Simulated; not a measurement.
A run for the program: R-CCSD(T)/aug-cc-pVDZ on CH5N (SMILES CN) with ghost functions, monomers drawn apart or pushed together.

Input:
```yaml
crystal:
  periodic: [false, false, false]
  atoms:
    - {symbol: C, position_ang: [-0.28235628, -0.60096315, -0.16686685]}
    - {symbol: N, position_ang: [0.25922160, 0.61472378, 0.44706474]}
    - {symbol: H, position_ang: [-1.03063703, -1.03298174, 0.49794776]}
    - {symbol: H, position_ang: [0.51842747, -1.33387373, -0.27681043]}
    - {symbol: H, position_ang: [-0.74243522, -0.45189035, -1.15176554]}
    - {symbol: H, position_ang: [-0.46966179, 1.30864798, 0.56599624]}
    - {symbol: H, position_ang: [0.96804064, 1.03219841, -0.14408010]}
basis:
  gaussian:
    orbitals: aug-cc-pVDZ
    ghost_atoms:
      - {symbol: F, position_ang: [-1.01075281, -1.16495324, 3.02913639]}
      - {symbol: C, position_ang: [0.10263382, -0.44392991, 3.37256808]}
      - {symbol: F, position_ang: [-0.29175414, 0.57821095, 4.18956408]}
      - {symbol: H, position_ang: [0.53341300, -0.02619895, 2.46161786]}
      - {symbol: H, position_ang: [0.76944675, -1.09760009, 3.93765581]}
magnetization: {spin_polarized: false}
correlation: {method: ccsd_t, electrons: outside_noble_gas}
scf: {lower_state_search: off}
```

Output:

```
WARN dft: RAYON_NUM_THREADS=1 ignored (pool sized by the plan → 1); use --threads N
Functional definition: HF
these checks for a lower state are left out or cut short: stability, starts, cluster_reference, orbital_swaps, neighbouring_geometries, increment
integrals: 0.58 GiB planned
1432 factors; integrals over basis functions are off by at most 8.8e-4 eV
mean field: 0.43 GiB planned
mean field evaluation 1: about -2588.9715 eV, gradient 3.2e1 eV
mean field evaluation 2: about -2588.9717 eV, gradient 3.2e1 eV
mean field evaluation 4: about -2591.3486 eV, gradient 2.6e0 eV
mean field evaluation 8: about -2591.3729 eV, gradient 1.6e-1 eV
mean field -2591.37306428 eV, -95.2312036167 hartree, gradient 2.3e-6 eV, S^2 0.000000; 0 other end points of the search recorded, 0 dependent functions left out
2 core orbitals not correlated
reference -2591.37306428 eV, -95.2312036167 hartree; 7, 7 occupied and 169, 169 virtual orbitals, 1432 factors
second order -9.34815013 eV of doubles, -0.00000000 eV of singles
coupled cluster: 1.84 GiB planned
cycle   1  -9.85938621 eV  change   -5.1e-1 eV  update   6.0e-2
cycle   2  -10.10468635 eV  change   -2.5e-1 eV  update   1.8e-2
cycle   3  -10.14619559 eV  change   -4.2e-2 eV  update   7.0e-3
cycle   4  -10.14564398 eV  change    5.5e-4 eV  update   1.8e-3
cycle   5  -10.14576208 eV  change   -1.2e-4 eV  update   6.9e-4
cycle   6  -10.14583758 eV  change   -7.5e-5 eV  update   2.4e-4
cycle   7  -10.14576183 eV  change    7.6e-5 eV  update   9.5e-5
cycle   8  -10.14574617 eV  change    1.6e-5 eV  update   3.8e-5
cycle   9  -10.14574589 eV  change    2.7e-7 eV  update   1.5e-5
perturbative correction -0.29332186 eV, -0.0107793797 hartree
Total energy: -2601.81213204 eV, -95.6148322809 hartree
Checks for a lower state left out: stability, starts, cluster_reference, orbital_swaps, neighbouring_geometries, increment
```

The calculation finished and met its thresholds.

Cost: about 30 core-seconds (a rough figure).
